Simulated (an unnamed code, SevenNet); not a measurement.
## Bulk modulus B0 of zinc-blende GaN (metastable phase) at several levels of theory

No measured value is used here.

```
level (code)                   value (GPa)  cell (Å³/atom)
-----------------------------  -----------  --------------
SevenNet-l3i5                          175           11.76
LDA (unnamed code)                           202           11.05
PBE (unnamed code)                             ?           11.76
PBE-D3(BJ) (unnamed code)                    181           11.53
PBEsol-D3(BJ) (unnamed code)                 196           11.19
r²SCAN-D4 (unnamed code)                     201           11.26
B3LYP (VWN-RPA form) (unnamed code)            ?           11.68
Hartree–Fock (unnamed code)                  221           11.41
```

Problem. What belongs in the gaps?

Solution. 
- PBE (unnamed code), value (GPa): 172
- B3LYP (VWN-RPA form) (unnamed code), value (GPa): 183

Each level is taken at its own relaxed cell. Cutoffs and k meshes differ between the levels. The unnamed code's density-functional and Hartree–Fock values are scalar-relativistic unless marked +SOC, with PAW data made under PBE.

Machine-learned potentials (SevenNet-l3i5) are trained on DFT data: a solid inside that data is no test of them.
